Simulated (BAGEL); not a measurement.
# singlet [HO2]+ at 4 levels

We compute a comparison of 4 runs (HF/STO-3G, HF/6-31G*, CASPT2(12,9)/6-31G*, NEVPT2(12,9)/def2-TZVPPD) of singlet [HO2]+. 

The calculation is run with BAGEL 1.2.2.

2 further runs of the same task are left out: 2 set aside as unsound or not needed. Runs told in other sessions of the task aren't counted.

## Step 1: Starting point

The species is [HO2]+ (3 atoms), meant as a singlet with charge +1. As SMILES of the parent species, `[O]O`. The coordinates come from a PBE0-D4/def2-TZVP relaxation. That shape belongs to the parent species and isn't relaxed for this state.

Bond lengths: O1–O2 1.309 Å, O2–H3 0.975 Å. Angles: O1–O2–H3 105.8°.

## Step 2: The energy at HF/STO-3G (density fitting with cc-pvqz-jkfit) (run 1)

File calc.json:

```json
{ "bagel": [

{
  "title": "molecule",
  "basis": "sto-3g",
  "df_basis": "cc-pvqz-jkfit",
  "angstrom": true,
  "geometry": [
    { "atom": "O", "xyz": [   -0.355150,    0.941950,   -0.088650 ] },
    { "atom": "O", "xyz": [   -0.244540,   -0.359400,   -0.172440 ] },
    { "atom": "H", "xyz": [    0.599690,   -0.582550,    0.261090 ] }
  ]
},
{
  "title": "hf",
  "charge": 1
},
{
  "title": "print",
  "file": "orbitals.molden",
  "orbitals": true
}

]}
```

On the command line:

```bash
$ BAGEL_NUM_THREADS=1 BAGEL calc.json > calc.out
```

What it wrote:

```text
* using 1 threads per process

  ===============================================================
  ===============================================================

  *** Geometry ***

  { "atom" : "O", "xyz" : [     -0.671136,      1.780028,     -0.167524 ] },
  { "atom" : "O", "xyz" : [     -0.462114,     -0.679168,     -0.325864 ] },
  { "atom" : "H", "xyz" : [      1.133250,     -1.100860,      0.493389 ] },

  Number of auxiliary basis functions:      263

  Since a DF basis is specified, we compute 2- and 3-index integrals:
    o Being stored without compression. Storage requirement is 0.000 GB

  Number of basis functions:       11
  Number of electrons      :       17

    * METHOD: MOLECULE                             0.04

  *** RHF ***

  === Nuclear Repulsion ===
    32.5305569058

      * DIIS with orbital gradients will be used.

  === RHF iteration (sto-3g) ===
      0       -147.74761018          0.05007876           0.00
      1       -147.76972756          0.04178066           0.00
      2       -147.80689580          0.00427873           0.00
      3       -147.80832908          0.00262284           0.00
      4       -147.80916855          0.00086125           0.00
      5       -147.80929050          0.00016758           0.00
      6       -147.80929424          0.00004287           0.00
      7       -147.80929444          0.00000856           0.00
      8       -147.80929445          0.00000401           0.00
      9       -147.80929445          0.00000080           0.00
     10       -147.80929445          0.00000014           0.00
     11       -147.80929445          0.00000008           0.00
     12       -147.80929445          0.00000002           0.00
     13       -147.80929445          0.00000001           0.00
    * SCF iteration converged.

    * Permanent dipole moment:
           (   -0.742255,     0.221941,    -0.378318) a.u.

    * METHOD: HF                                   0.03

    * METHOD: PRINT                                0.00

  ===============================================================
```

It took 0.2 s on 1 thread of Arm Neoverse V1, shared host.

## Step 3: A single-point energy at HF/6-31G(d) (density fitting with cc-pvqz-jkfit, spherical functions) (run 2)

File job.json:

```json
{ "bagel": [

{
  "title": "molecule",
  "basis": "6-31gs.json",
  "df_basis": "cc-pvqz-jkfit",
  "angstrom": true,
  "geometry": [
    { "atom": "O", "xyz": [      -0.355150,       0.941950,      -0.088650 ] },
    { "atom": "O", "xyz": [      -0.244540,      -0.359400,      -0.172440 ] },
    { "atom": "H", "xyz": [       0.599690,      -0.582550,       0.261090 ] }
  ]
},

{ "title": "hf", "charge": 1 },

{ "title": "print", "file": "orbitals.molden", "orbitals": true }

]}
```

The basis set 6-31G* is read from a file made from the Basis Set Exchange's data (not shown).

On the command line:

```bash
$ BAGEL_NUM_THREADS=1 BAGEL job.json > job.out
```

What it wrote:

```text
* using 1 threads per process

  ===============================================================
  ===============================================================

  *** Geometry ***

  { "atom" : "O", "xyz" : [     -0.671136,      1.780028,     -0.167524 ] },
  { "atom" : "O", "xyz" : [     -0.462114,     -0.679168,     -0.325864 ] },
  { "atom" : "H", "xyz" : [      1.133250,     -1.100860,      0.493389 ] },

  Number of auxiliary basis functions:      263

  Since a DF basis is specified, we compute 2- and 3-index integrals:
    o Being stored without compression. Storage requirement is 0.002 GB

  Number of basis functions:       30
  Number of electrons      :       17

    * METHOD: MOLECULE                             0.04

  *** RHF ***

  === Nuclear Repulsion ===
    32.5305569058

      * DIIS with orbital gradients will be used.

  === RHF iteration (6-31gs.json) ===
      0       -149.65598525          0.02575176           0.00
      1       -149.69044445          0.01161711           0.00
      2       -149.69549263          0.00698698           0.00
      3       -149.69871790          0.00211018           0.00
      4       -149.69936601          0.00112015           0.00
      5       -149.69977622          0.00058499           0.00
      6       -149.69990730          0.00009873           0.00
      7       -149.69991036          0.00003255           0.00
      8       -149.69991066          0.00001149           0.00
      9       -149.69991069          0.00000795           0.00
     10       -149.69991070          0.00000341           0.00
     11       -149.69991070          0.00000057           0.00
     12       -149.69991070          0.00000021           0.00
     13       -149.69991070          0.00000006           0.00
     14       -149.69991070          0.00000002           0.00
     15       -149.69991070          0.00000001           0.00
     16       -149.69991070          0.00000001           0.00
    * SCF iteration converged.

    * Permanent dipole moment:
           (   -0.750607,     0.314429,    -0.372630) a.u.

    * METHOD: HF                                   0.08

    * METHOD: PRINT                                0.00

  ===============================================================
```

Run time: 0.24 s. Hardware: 1 thread of Arm Neoverse V1, shared host.

Run 3 isn't shown in full; the table further down has it.

## Step 4: A single-point energy at NEVPT2(12,9)/def2-TZVPPD (density fitting with cc-pvqz-jkfit) (run 4)

File input.json:

```json
{ "bagel": [

{
  "title": "molecule",
  "basis": "def2-tzvppd.json",
  "df_basis": "cc-pvqz-jkfit",
  "angstrom": "true",
  "geometry": [
    { "atom": "O", "xyz": [   -0.355150,    0.941950,   -0.088650 ] },
    { "atom": "O", "xyz": [   -0.244540,   -0.359400,   -0.172440 ] },
    { "atom": "H", "xyz": [    0.599690,   -0.582550,    0.261090 ] }
  ]
},
{
  "title": "hf",
  "charge": 1
},
{
  "title": "casscf",
  "nstate": 1,
  "nact": 9,
  "nclosed": 2,
  "charge": 1,
  "maxiter": 200,
  "natocc": "true"
},
{
  "title": "nevpt2",
  "nstate": 1,
  "nact": 9,
  "nclosed": 2,
  "charge": 1,
  "maxiter": 200,
  "natocc": "true",
  "ncore": 2
},
{
  "title": "print",
  "file": "orbitals.molden",
  "orbitals": "true"
}

]}
```

The basis set def2-TZVPPD is read from a file made from the Basis Set Exchange's data (not shown).

On the command line:

```bash
$ BAGEL_NUM_THREADS=1 BAGEL input.json > input.out
```

What it wrote:

```text
* using 1 threads per process

  ===============================================================
  ===============================================================

  *** Geometry ***

  { "atom" : "O", "xyz" : [     -0.671136,      1.780028,     -0.167524 ] },
  { "atom" : "O", "xyz" : [     -0.462114,     -0.679168,     -0.325864 ] },
  { "atom" : "H", "xyz" : [      1.133250,     -1.100860,      0.493389 ] },

  Number of auxiliary basis functions:      263

  Since a DF basis is specified, we compute 2- and 3-index integrals:
    o Being stored without compression. Storage requirement is 0.020 GB

  Number of basis functions:       97
  Number of electrons      :       17

    * METHOD: MOLECULE                             0.08

  *** RHF ***

  === Nuclear Repulsion ===
    32.5305569058

      * DIIS with orbital gradients will be used.

[... 6 lines left out ...]
    * SCF iteration converged.
[... 1 line left out ...]
    * Permanent dipole moment:
[... 22 lines left out ...]
    * Second-order optimization converged. *
[... 21 lines left out ...]
     25  0 *    -149.96452466     7.88e-11      0.00

     * ci vector, state   0, <S^2> = -0.0000
       222222...    -0.9398905328
       22222.2..     0.2361598578
       2222.2.2.     0.1011049907
       2222baba.    -0.0881864193
       2222abab.    -0.0881864193
       222.22..2     0.0810002582
       2222bbaa.    -0.0588566603
       2222aabb.    -0.0588566603
       2222..22.    -0.0512603700

    * METHOD: CASSCF                               5.44

    * freezing 2 orbitals

  === DF-NEVPT2 calculation ===

    * 3-index integral transformation done
    * assembly done

      NEVPT2 correlation energy:   -0.2815984630      0.15

          (+0)      0.0000000000
          (+0)'     0.0000000000
          (+1)      0.0000000000
          (+1)'     0.0000000000
          (+2)      0.0000000000
          (-1)      0.0000000000
          (-1)'    -0.1141347450
          (-2)     -0.1674637180

      NEVPT2 total energy:       -150.2461231260

    * METHOD: NEVPT2                              24.82

    * METHOD: PRINT                                0.03

  ===============================================================
```

Wall time 31 s (1 thread of Arm Neoverse V1, shared host); peak memory 1.3 GiB.

## Step 5: All runs side by side

```csv
run,level,iteration cap,active rule,energy (Eh),wall time
1,HF/STO-3G (density fitting with cc-pvqz-jkfit),–,–,-147.809294,0.2 s
2,"HF/6-31G* (density fitting with cc-pvqz-jkfit, spherical functions)",–,–,-149.699911,0.24 s
3,"CASPT2(12,9)/6-31G* (density fitting with cc-pvqz-jkfit, spherical functions)",200,valence,-150.087304,6.3 s
4,"NEVPT2(12,9)/def2-TZVPPD (density fitting with cc-pvqz-jkfit)",200,valence,-150.246123,31 s
```

## Step 6: Summary of results

```
           quantity          value
run 4: total energy  -150.24612 Eh
```

In words: In run 1 the basis is minimal, so the values are rough. All runs together took 38 s, the longest 31 s.
